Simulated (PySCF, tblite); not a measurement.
# PH2O3−: protonation, NMR shifts, part 2 of 3

tblite 0.8.0 and PySCF 2.14.0. Atoms count from 0. The steps go on from the part before.

### Step 10. Harmonic vibrations (PH3O3): PBE0-D3(BJ)/def2-SVP

What the job is given:

```
{"job": {"xc": "PBE0", "basis": "def2-SVP", "d3": "d3bj", "grid": 2, "kind": "hessian"}, "charge": 0, "multiplicity": 1}
O     -1.007050    -1.096665    -0.928534
P     -0.321952    -0.015698     0.055707
O     -0.561753     1.394499    -0.321072
O      1.233870    -0.434199     0.151143
H     -0.771085    -0.496304     1.297437
H      1.784302     0.198997    -0.329478
H     -1.267760    -0.676429    -1.759241
```

Output:

```text
coarse grid: 6744 points
cycle   1  E = -567.9170342008  dE =  8.421e-01  |g| = 1.126e+00  |ddm| = 2.802e+00
cycle   2  E = -567.4862825680  dE =  4.308e-01  |g| = 1.836e+00  |ddm| = 2.371e+00
cycle   3  E = -568.1384535303  dE = -6.522e-01  |g| = 3.198e-01  |ddm| = 1.718e+00
cycle   4  E = -568.1578229348  dE = -1.937e-02  |g| = 6.964e-02  |ddm| = 2.811e-01
cycle   5  E = -568.1586923402  dE = -8.694e-04  |g| = 1.082e-02  |ddm| = 5.240e-02
cycle   6  E = -568.1587195063  dE = -2.717e-05  |g| = 1.986e-03  |ddm| = 1.261e-02
cycle   7  E = -568.1587203359  dE = -8.296e-07  |g| = 3.206e-04  |ddm| = 2.188e-03
final grid: 61672 points
cycle   8  E = -568.2413517918  dE = -1.380e-05  |g| = 6.321e-03  |ddm| = 1.682e-02
cycle   9  E = -568.2413424585  dE =  9.333e-06  |g| = 9.463e-03  |ddm| = 1.159e-02
cycle  10  E = -568.2413589018  dE = -1.644e-05  |g| = 1.250e-03  |ddm| = 7.470e-03
cycle  11  E = -568.2413591989  dE = -2.971e-07  |g| = 2.317e-04  |ddm| = 1.083e-03
cycle  12  E = -568.2413592090  dE = -1.012e-08  |g| = 4.969e-05  |ddm| = 2.338e-04
cycle  13  E = -568.2413592096  dE = -5.622e-10  |g| = 5.990e-06  |ddm| = 5.251e-05
cycle  14  E = -568.2413592096  dE = -5.684e-12  |g| = 1.796e-06  |ddm| = 5.749e-06
converged SCF energy = -568.2413592096

mode    cm-1
  1     -56.8
  2     301.1
  3     335.5
  4     408.5
  5     460.4
  6     870.9
  7     912.8
  8     930.5
  9     985.0
 10    1065.5
 11    1069.0
 12    1326.0
 13    2551.8
 14    3863.9
 15    3868.0
ZPE 113.678  H(298)-E 129.998  G(298)-E 39.774 kJ/mol  S 302.61 J/(mol K)
```

It took 94 s on 1 thread of Intel Xeon at 2.50GHz, shared host; peak memory 1.2 GiB.

Zero-point energy 113.68 kJ/mol (xTB gave 106.03). The log holds an imaginary mode, so this geometry is no minimum and the value is not that of one.

### Step 11. Relaxing the molecule at PBE0-D3(BJ)/def2-SVP

This step treats PH3O3, `O=[PH](O)O`.

What the job is given:

```
{"job": {"xc": "PBE0", "basis": "def2-SVP", "d3": "d3bj", "grid": 1, "kind": "geom"}, "charge": 0, "multiplicity": 1}
O     -0.996189    -1.091436    -0.938044
P     -0.317743    -0.013905     0.057817
O     -0.574165     1.391390    -0.326554
O      1.233868    -0.437583     0.164657
H     -0.748959    -0.487299     1.308907
H      1.784437     0.100751    -0.441000
H     -1.394737    -0.622251    -1.700575
```

Output:

```text
step   0  E = -568.24104216  max force = 0.009979
step   1  E = -568.20404654  max force = 0.217492
step   2  E = -568.23563907  max force = 0.059269
step   3  E = -568.24044758  max force = 0.019459
step   4  E = -568.24134373  max force = 0.001111
step   5  E = -568.24135347  max force = 0.000441
optimisation converged
```

It took 25 s on 1 thread of Intel Xeon at 2.50GHz, shared host; peak memory 0.48 GiB.

Relaxation path: (the energy doesn't fall at every step)

| step | energy from step 0 (eV) | largest force component (eV/Å) |
| --- | --- | --- |
| 0 | 0.0000 | 0.5131 |
| 1 | 1.0067 | 11.1839 |
| 2 | 0.1470 | 3.0477 |
| 3 | 0.0162 | 1.0006 |
| 4 | -0.0082 | 0.0571 |
| 5 | -0.0085 | 0.0227 |

Close pairs (by a distance rule), those that changed most:

| bond | before (Å) | after (Å) | change (Å) |
| --- | --- | --- | --- |
| O0–H6 | 0.980 | 0.967 | -0.013 |
| O3–H5 | 0.980 | 0.967 | -0.013 |
| O0–P1 | 1.617 | 1.616 | -0.001 |
| P1–O3 | 1.612 | 1.612 | -0.000 |
| P1–H4 | 1.405 | 1.406 | +0.000 |
| P1–O2 | 1.479 | 1.479 | -0.000 |

The end geometry stands in the next job.

| at the end point | value |
| --- | --- |
| point group (found at 0.08 Å tolerance) | C1 |
| rotational constants (GHz, main isotopes) | 7.946, 7.500, 4.421 |
| dipole moment (D) | 1.37 |

### Step 12. Harmonic vibrations (PH3O3): PBE0-D3(BJ)/def2-SVP

What the job is given:

```
{"job": {"xc": "PBE0", "basis": "def2-SVP", "d3": "d3bj", "grid": 2, "kind": "hessian"}, "charge": 0, "multiplicity": 1}
O     -0.986054    -1.082494    -0.966604
P     -0.318744    -0.022806     0.054703
O     -0.584792     1.390327    -0.291700
O      1.234990    -0.441172     0.145678
H     -0.751265    -0.526040     1.293952
H      1.784925     0.134040    -0.403819
H     -1.392503    -0.612126    -1.707017
```

Output:

```text
coarse grid: 6744 points
cycle   1  E = -567.9170186667  dE =  8.429e-01  |g| = 1.126e+00  |ddm| = 2.802e+00
cycle   2  E = -567.4838851055  dE =  4.331e-01  |g| = 1.839e+00  |ddm| = 2.376e+00
cycle   3  E = -568.1385223720  dE = -6.546e-01  |g| = 3.194e-01  |ddm| = 1.723e+00
cycle   4  E = -568.1578226194  dE = -1.930e-02  |g| = 7.029e-02  |ddm| = 2.814e-01
cycle   5  E = -568.1587091380  dE = -8.865e-04  |g| = 1.080e-02  |ddm| = 5.285e-02
cycle   6  E = -568.1587361893  dE = -2.705e-05  |g| = 2.001e-03  |ddm| = 1.260e-02
cycle   7  E = -568.1587370322  dE = -8.428e-07  |g| = 3.214e-04  |ddm| = 2.208e-03
final grid: 61672 points
cycle   8  E = -568.2413556557  dE = -1.377e-05  |g| = 6.465e-03  |ddm| = 1.705e-02
cycle   9  E = -568.2413459168  dE =  9.739e-06  |g| = 9.674e-03  |ddm| = 1.185e-02
cycle  10  E = -568.2413630985  dE = -1.718e-05  |g| = 1.272e-03  |ddm| = 7.628e-03
cycle  11  E = -568.2413634060  dE = -3.074e-07  |g| = 2.346e-04  |ddm| = 1.101e-03
cycle  12  E = -568.2413634164  dE = -1.042e-08  |g| = 5.016e-05  |ddm| = 2.369e-04
cycle  13  E = -568.2413634169  dE = -5.600e-10  |g| = 7.756e-06  |ddm| = 5.271e-05
cycle  14  E = -568.2413634170  dE = -1.319e-11  |g| = 4.453e-06  |ddm| = 7.982e-06
converged SCF energy = -568.2413634170

mode    cm-1
  1      29.1
  2     285.6
  3     345.0
  4     408.7
  5     462.1
  6     872.2
  7     913.6
  8     931.5
  9     987.7
 10    1055.9
 11    1074.1
 12    1326.7
 13    2547.7
 14    3862.1
 15    3867.8
ZPE 113.464  H(298)-E 129.956  G(298)-E 38.979 kJ/mol  S 305.14 J/(mol K)
```

It took 99 s on 1 thread of Intel Xeon at 2.50GHz, shared host; peak memory 1.2 GiB.

Zero-point energy 113.46 kJ/mol (xTB gave 106.03).

### Step 13. Single point (PH3O3): PBE0-D3(BJ)/ma-def2-TZVP

Geometry: PBE0-D3(BJ)/def2-SVP.

Settings changed since step 12:

```diff
@@ -1,2 +1,2 @@
-{"job": {"xc": "PBE0", "basis": "def2-SVP", "d3": "d3bj", "grid": 2, "kind": "hessian"}, "charge": 0, "multiplicity": 1}
+{"job": {"kind": "sp", "xc": "PBE0", "basis": "ma-def2-TZVP", "d3": "d3bj", "grid": 2}, "charge": 0, "multiplicity": 1}
 O     -0.986054    -1.082494    -0.966604
```

Output:

```text
coarse grid: 6744 points
cycle   1  E = -568.4443183631  dE =  8.199e-01  |g| = 1.153e+00  |ddm| = 2.049e+00
cycle   2  E = -567.9585107439  dE =  4.858e-01  |g| = 1.963e+00  |ddm| = 1.955e+00
cycle   3  E = -568.6595863444  dE = -7.011e-01  |g| = 3.115e-01  |ddm| = 1.454e+00
cycle   4  E = -568.6763880178  dE = -1.680e-02  |g| = 8.608e-02  |ddm| = 2.203e-01
cycle   5  E = -568.6775893603  dE = -1.201e-03  |g| = 1.245e-02  |ddm| = 4.750e-02
cycle   6  E = -568.6776229143  dE = -3.355e-05  |g| = 2.861e-03  |ddm| = 1.115e-02
cycle   7  E = -568.6776243706  dE = -1.456e-06  |g| = 6.714e-04  |ddm| = 2.351e-03
final grid: 61672 points
cycle   8  E = -568.6778405596  dE = -2.641e-05  |g| = 6.795e-03  |ddm| = 1.658e-02
cycle   9  E = -568.6778289071  dE =  1.165e-05  |g| = 1.047e-02  |ddm| = 8.989e-03
cycle  10  E = -568.6778472094  dE = -1.830e-05  |g| = 1.488e-03  |ddm| = 6.280e-03
cycle  11  E = -568.6778475484  dE = -3.390e-07  |g| = 4.985e-04  |ddm| = 1.073e-03
cycle  12  E = -568.6778475889  dE = -4.044e-08  |g| = 7.830e-05  |ddm| = 2.683e-04
cycle  13  E = -568.6778475899  dE = -1.072e-09  |g| = 2.180e-05  |ddm| = 6.424e-05
converged SCF energy = -568.6778475899
```

It took 10 s on 1 thread of Intel Xeon at 2.50GHz, shared host; peak memory 0.6 GiB.

### Step 14. Protonation: PBE0-D3(BJ)/ma-def2-TZVP

This step combines the energies above: geometries from PBE0-D3(BJ)/def2-SVP, zero-point and thermal terms from PBE0-D3(BJ)/def2-SVP.

What the job is given:

```
{"job": {"kind": "pa", "geom": {"xc": "PBE0", "basis": "def2-SVP", "d3": "d3bj", "grid": 1}, "hess": 1, "level": {"xc": "PBE0", "basis": "ma-def2-TZVP", "d3": "d3bj"}}, "charge": -1, "multiplicity": 1}
O     -1.316900    -0.864592    -0.877868
P     -0.437755    -0.011603    -0.014493
O     -0.364063     1.494986    -0.089589
O      1.158638    -0.519930    -0.177043
H     -0.649079    -0.403552     1.363074
H      1.614429     0.327891    -0.241696
```

Output (the driver's rows laid out field by field):

```text
protonation site by site, PBE0-D3(BJ)/ma-def2-TZVP // PBE0-D3(BJ)/def2-SVP

row 1
  formula                 H3O3P
  charge                  0
  multiplicity            1
  smiles                  O=[PH](O)O
  kept                    yes
  pieces                  1
  point_group             C1
  atom                    0
  element                 O
  electronic              1408.79
  enthalpy                1382.52
  free_energy             1355.95
  share_gas               1.0
```

Run time: 5.9 min. Hardware: 1 thread of Intel Xeon at 2.50GHz, shared host; peak memory 0.6 GiB.

Energy given off on adding a proton (kJ/mol, gas phase, 298 K for the thermal columns):

| site | product | electronic | enthalpy | free energy |
| --- | --- | --- | --- | --- |
| O0 | O=[PH](O)O | 1408.8 | 1382.5 | 1356.0 |

### Step 15. NMR shifts: GIAO PBE0/pcSseg-1

What the job is given:

```
{"job": {"kind": "nmr", "xc": "PBE0", "basis": "pcSseg-1", "pop": false}, "charge": -1, "multiplicity": 1}
O     -1.316900    -0.864592    -0.877868
P     -0.437755    -0.011603    -0.014493
O     -0.364063     1.494986    -0.089589
O      1.158638    -0.519930    -0.177043
H     -0.649079    -0.403552     1.363074
H      1.614429     0.327891    -0.241696
```

With the program's defaults for keys left out, this is: GIAO PBE0/pcSseg-1 NMR shielding, non-relativistic, gas phase.

Output:

```text
coarse grid: 6128 points
cycle   1  E = -567.5908376684  dE =  7.383e-01  |g| = 1.296e+00  |ddm| = 2.436e+00
cycle   2  E = -567.0332062855  dE =  5.576e-01  |g| = 2.133e+00  |ddm| = 2.806e+00
cycle   3  E = -567.8859367778  dE = -8.527e-01  |g| = 2.251e-01  |ddm| = 2.058e+00
cycle   4  E = -567.8940493835  dE = -8.113e-03  |g| = 9.831e-02  |ddm| = 2.043e-01
cycle   5  E = -567.8955975053  dE = -1.548e-03  |g| = 1.784e-02  |ddm| = 6.278e-02
cycle   6  E = -567.8956608556  dE = -6.335e-05  |g| = 6.265e-03  |ddm| = 1.987e-02
cycle   7  E = -567.8956665734  dE = -5.718e-06  |g| = 2.976e-03  |ddm| = 5.800e-03
final grid: 56296 points
cycle   8  E = -567.9503892458  dE = -4.172e-06  |g| = 1.073e-02  |ddm| = 1.464e-02
cycle   9  E = -567.9503561318  dE =  3.311e-05  |g| = 1.739e-02  |ddm| = 1.889e-02
cycle  10  E = -567.9504081513  dE = -5.202e-05  |g| = 1.706e-03  |ddm| = 1.203e-02
cycle  11  E = -567.9504086579  dE = -5.066e-07  |g| = 3.622e-04  |ddm| = 1.326e-03
cycle  12  E = -567.9504086806  dE = -2.267e-08  |g| = 8.238e-05  |ddm| = 3.003e-04
cycle  13  E = -567.9504086815  dE = -8.790e-10  |g| = 4.923e-05  |ddm| = 8.000e-05
cycle  14  E = -567.9504086819  dE = -4.163e-10  |g| = 5.662e-06  |ddm| = 3.386e-05
converged SCF energy = -567.9504086819

GIAO shielding tensors (ppm)
atom      isotropic    diamagn.    paramagn.     s11        s22        s33       span
  0 O      132.400     400.151    -267.751     88.626    100.135    208.440    119.814
  1 P      318.668     964.496    -645.828    186.432    259.786    509.786    323.354
  2 O      136.809     402.120    -265.312     82.255    105.307    222.864    140.609
  3 O      189.667     396.101    -206.434    110.543    155.291    303.167    192.624
  4 H       23.861      28.970      -5.109     19.687     20.609     31.286     11.599
  5 H       30.090      33.935      -3.845     23.574     28.036     38.661     15.086
```

Run time: 8.1 s. Hardware: 1 thread of Intel Xeon at 2.50GHz, shared host; peak memory 0.41 GiB.

Shifts follow as δ = σ(reference) − σ, with reference shieldings (ppm) from runs at the same level and on the same kind of geometry: ¹H TMS 31.27, ¹⁷O H2O 334.6, ³¹P H3PO4 310.1. The references are single molecules in the gas phase, so shifts against H2O, NH3, PH3, H3PO4 or CFCl3 are not on the usual liquid scales and can be off by tens of ppm. Atoms listed in one row are averaged.

```csv
atoms,environment,σ (ppm),δ (ppm)
H4,hydrogen on a phosphorus bonded to 3 O,23.86,7.41
H5,hydrogen on an oxygen bonded to P,30.09,1.18
"O0, O2",oxygen of a delocalised unit,134.6,200.0
O3,"oxygen bonded to P, H",189.7,144.9
P1,"phosphorus bonded to 3 O, H",318.7,-8.5
```

### Step 16. NMR shifts (PH3O3): GIAO PBE0/pcSseg-1

What the job is given:

```
{"job": {"kind": "nmr", "xc": "PBE0", "basis": "pcSseg-1", "pop": false}, "charge": 0, "multiplicity": 1}
O     -0.986054    -1.082494    -0.966604
P     -0.318744    -0.022806     0.054703
O     -0.584792     1.390327    -0.291700
O      1.234990    -0.441172     0.145678
H     -0.751265    -0.526040     1.293952
H      1.784925     0.134040    -0.403819
H     -1.392503    -0.612126    -1.707017
```

Method: GIAO PBE0/pcSseg-1 NMR shielding, non-relativistic, gas phase.

Output:

```text
coarse grid: 6744 points
cycle   1  E = -568.2079030647  dE =  8.500e-01  |g| = 1.143e+00  |ddm| = 2.520e+00
cycle   2  E = -567.7869484102  dE =  4.210e-01  |g| = 1.862e+00  |ddm| = 2.042e+00
cycle   3  E = -568.4217819840  dE = -6.348e-01  |g| = 3.141e-01  |ddm| = 1.508e+00
cycle   4  E = -568.4393520437  dE = -1.757e-02  |g| = 7.038e-02  |ddm| = 2.242e-01
cycle   5  E = -568.4401529247  dE = -8.009e-04  |g| = 1.062e-02  |ddm| = 4.233e-02
cycle   6  E = -568.4401773459  dE = -2.442e-05  |g| = 2.507e-03  |ddm| = 1.082e-02
cycle   7  E = -568.4401785106  dE = -1.165e-06  |g| = 4.041e-04  |ddm| = 2.252e-03
final grid: 61672 points
cycle   8  E = -568.4935249885  dE = -1.243e-05  |g| = 7.757e-03  |ddm| = 1.158e-02
cycle   9  E = -568.4935111545  dE =  1.383e-05  |g| = 1.175e-02  |ddm| = 1.138e-02
cycle  10  E = -568.4935343020  dE = -2.315e-05  |g| = 1.486e-03  |ddm| = 7.553e-03
cycle  11  E = -568.4935346887  dE = -3.867e-07  |g| = 2.699e-04  |ddm| = 1.019e-03
cycle  12  E = -568.4935347008  dE = -1.207e-08  |g| = 6.125e-05  |ddm| = 2.140e-04
cycle  13  E = -568.4935347015  dE = -7.342e-10  |g| = 8.143e-06  |ddm| = 5.632e-05
converged SCF energy = -568.4935347015

GIAO shielding tensors (ppm)
atom      isotropic    diamagn.    paramagn.     s11        s22        s33       span
  0 O      208.451     392.154    -183.702    154.948    174.008    296.399    141.451
  1 P      308.889     964.989    -656.099    214.819    248.004    463.845    249.026
  2 O      154.667     397.183    -242.516    112.817    160.354    190.831     78.015
  3 O      209.682     393.057    -183.375    159.676    178.319    291.051    131.375
  4 H       24.514      27.632      -3.118     20.331     21.808     31.404     11.073
  5 H       28.192      31.301      -3.108     22.226     23.475     38.876     16.651
  6 H       28.189      30.524      -2.335     22.069     23.863     38.635     16.566
```

Wall time 9.8 s (1 thread of Intel Xeon at 2.50GHz, shared host); peak memory 0.43 GiB.

Shifts follow as δ = σ(reference) − σ, with reference shieldings (ppm) from runs at the same level and on the same kind of geometry: ¹H TMS 31.27, ¹⁷O H2O 334.6, ³¹P H3PO4 310.1. The references are single molecules in the gas phase, so shifts against H2O, NH3, PH3, H3PO4 or CFCl3 are not on the usual liquid scales and can be off by tens of ppm. Atoms listed in one row are averaged.

```
 atoms                             environment  σ (ppm)  δ (ppm)
    H4  hydrogen on a phosphorus bonded to 3 O    24.51     6.75
H5, H6       hydrogen on an oxygen bonded to P    28.19     3.08
    O2                      oxygen bonded to P    154.7    179.9
O0, O3                   oxygen bonded to P, H    209.1    125.5
    P1             phosphorus bonded to 3 O, H    308.9      1.2
```

### Step 17. Spectra of the species

What the job is given:

```
{"job": {"kind": "pa", "geom": {"xc": "PBE0", "basis": "def2-SVP", "d3": "d3bj", "grid": 1}, "hess": 1, "level": {"xc": "PBE0", "basis": "ma-def2-TZVP", "d3": "d3bj"}, "spectra": true}, "charge": -1, "multiplicity": 1}
O     -1.316900    -0.864592    -0.877868
P     -0.437755    -0.011603    -0.014493
O     -0.364063     1.494986    -0.089589
O      1.158638    -0.519930    -0.177043
H     -0.649079    -0.403552     1.363074
H      1.614429     0.327891    -0.241696
```

Output:

```text
nmr O=[P@H]([O-])O -1: GIAO PBE0/pcSseg-1 NMR shielding, non-relativistic, gas phase
nmr O=[PH](O)O +0: GIAO PBE0/pcSseg-1 NMR shielding, non-relativistic, gas phase
```

Run time: 18 s. Hardware: 1 thread of Intel Xeon at 2.50GHz, shared host; peak memory 0.43 GiB.

This step only lists the spectra that were run on the species above.

(Continued in part 3 of 3.)
